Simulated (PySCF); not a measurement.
**Gas-phase basicity (−ΔG): calculation against experiment**

These are calculated values, ωB97X-D3(BJ)/def2-TZVP in PySCF (grid level 2) at geometries from PBE0-D3(BJ)/def2-SVP. Zero-point and thermal terms (298.15 K, 1 bar) come from unscaled PBE0-D3(BJ)/def2-SVP harmonic frequencies, with soft modes damped to free rotors in the entropy.

| molecule | computed / kJ/mol | measured / kJ/mol | difference |
| --- | --- | --- | --- |
| 2-methoxyethanol, `COCCO` (C3H8O2) | 802 | 730 | 72 |
| oxirane, `C1CO1` (C2H4O) | 746 | 745 | 1 |
| acetonitrile, `CC#N` (C2H3N) | 761 | 748 | 13 |
| `C=C=CC` (C4H6) | 813 | 750 | 63 |
| isobutyronitrile, `CC(C)C#N` (C4H7N) | 785 | 773 | 13 |
| thiophene, `c1ccsc1` (C4H4S) | 800 | 784 | 16 |
| `CC=C=O` (C3H4O) | 820 | 803 | 17 |
| `CC(C)N(C)C` (C5H13N) | 948 | 940 | 8 |

Measured values: NIST Chemistry WebBook, evaluated or the median of agreeing entries. Evaluated proton affinities, basicities and acidities carry uncertainties of about 8 kJ/mol, some more. Mean signed difference 25.2 kJ/mol, mean absolute 25.2 kJ/mol, over these rows.

2-methoxyethanol, 1,2-butadiene: the gap is larger than usual, and may come from another state, site, conformer or species, from the functional or basis, or from an outlying measurement.

What do calculation and experiment give for `CC(C)CS` (C4H10S)?

Computed 785 kJ/mol, measured 771 kJ/mol.

Differences come from unrounded values, so a last digit can differ from that of the printed terms.

Cost: 9 timed runs behind this (inputs of 6 to 19 atoms) took 42 s to 23 min of wall time each (median 7.1 min), on one thread of various Arm Neoverse and Intel Xeon processors. The hosts were shared with other jobs, which can slow a run.
